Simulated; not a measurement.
## ClHOSi: structure from calculated spectroscopic constants

These gas-phase data were calculated for one isomer of ClHOSi at BLYP-D3(BJ)/def2-SVP (harmonic, unscaled wavenumbers; equilibrium rotational constants with average atomic masses):

```
rotational constants            : 35.76, 3.86, 3.484 GHz
all wavenumbers above 1500 cm⁻¹ : 2198
dipole moment                   : 3.44 D (PBE0/def2-TZVPD)
```

Candidates:

(1) `O[Si]Cl`, a singlet
(2) `O=[SiH]Cl`, a singlet

**Question.** Assign the data to one candidate and say why.

**Answer.** Candidate (2). No mode falls between 3300 and 4000 cm⁻¹, where the O–H stretch of (1) would stand.

The same quantities for all candidates:

```tsv
	rotational constants (GHz)	wavenumbers above 1500 cm⁻¹	dipole (D)	E above the lowest, BLYP-D3(BJ)/def2-SVP (kcal/mol)
(1)	20.52, 4.331, 3.576	3632	0.74	0.0
(2)	35.76, 3.86, 3.484	2198	3.44	14.1
```

Harmonic stretches to hydrogen usually lie a few per cent above observed fundamentals. Each candidate is one conformer. Programs: an electronic-structure code.

Timing: 6 timed runs behind this (inputs of 4 atoms) took 7.5 to 49 s of wall time each (median 16 s), on one thread of AMD EPYC (Zen 3). The hosts were shared with other jobs. The program was a development build.
